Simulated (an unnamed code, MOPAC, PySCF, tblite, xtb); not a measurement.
Potential energy surface of CH₂, singlet (an excited state: the ground state is a triplet): map of symmetric stretch and bend. Scanned: C-H bond length and H-C-H angle.

Levels: GFN2-xTB, 300 K electronic temperature (tblite); RHF/cc-pVTZ (PySCF); CAM-B3LYP/cc-pVTZ (PySCF); M06-2X/cc-pVTZ (PySCF); RKS-PBE/cc-pVTZ = restricted PBE/cc-pVTZ in the unnamed code; MP2 on RHF/cc-pVTZ, 1 core orbital frozen (PySCF); CCSD on RHF/cc-pVTZ, 1 core orbital frozen (PySCF); CCSD(T) on RHF/cc-pVTZ, 1 core orbital frozen (PySCF); PM6, restricted, heats of formation (MOPAC); PM7, restricted, heats of formation (MOPAC); GFN1-xTB (xtb); RKS-B3LYP/6-31G* = restricted B3LYP/6-31G*, spherical d (PySCF); RHF/3-21G = restricted Hartree-Fock/3-21G (PySCF); RKS-M06-2X/6-31G* = restricted M06-2X/6-31G*, spherical d in PySCF 2.14.0; RHF/LANL2DZ = PySCF 2.14.0 with restricted Hartree-Fock/LANL2DZ.

Energies in kcal/mol at chosen points (x: C-H bond length (Å); y: H-C-H angle (°)), relative to x = 1.11, y = 110:

```
method             (1.17, 160)  (1.22, 150)  (1.22, 120)  (1.17, 150)  (1.28, 130)  (0.94, 180)  (1.44, 150)
-----------------  -----------  -----------  -----------  -----------  -----------  -----------  -----------
GFN2-xTB                  27.4         29.8         10.8         23.0         24.3         33.1         66.7
RHF                       37.1         37.9         14.5         29.9         31.7         49.7         86.5
CAM-B3LYP                 33.0         33.8         12.3         26.7         27.8         48.3         76.8
M06-2X                    34.0         34.6         12.6         27.5         28.3         49.4         77.6
RKS-PBE/cc-pVTZ           31.8         31.8         10.3         25.7         24.6         50.7         69.9
MP2                       35.5         35.9         13.1         28.6         29.3         50.7         79.8
CCSD                      35.0         35.0         12.3         28.2         27.8         50.8         75.8
CCSD(T)                   33.5         33.9         12.0         27.2         27.1         48.8         74.1
PM6                       22.7         26.4         12.1         18.3         26.5         17.6         77.3
PM7                       23.2         27.2         12.2         19.0         26.8         16.7         77.7
GFN1-xTB                  29.7         30.9         12.4         23.7         27.3         40.0         75.9
RKS-B3LYP/6-31G*          36.1         36.1         11.7         29.3         27.4         53.7         76.3
RHF/3-21G                 35.8         37.0         13.4         29.3         30.1         48.2         82.3
RKS-M06-2X/6-31G*         36.7         36.9         12.5         29.8         28.7         53.8         79.1
RHF/LANL2DZ               31.8         33.6         12.5         25.8         28.7         45.7         81.4
```
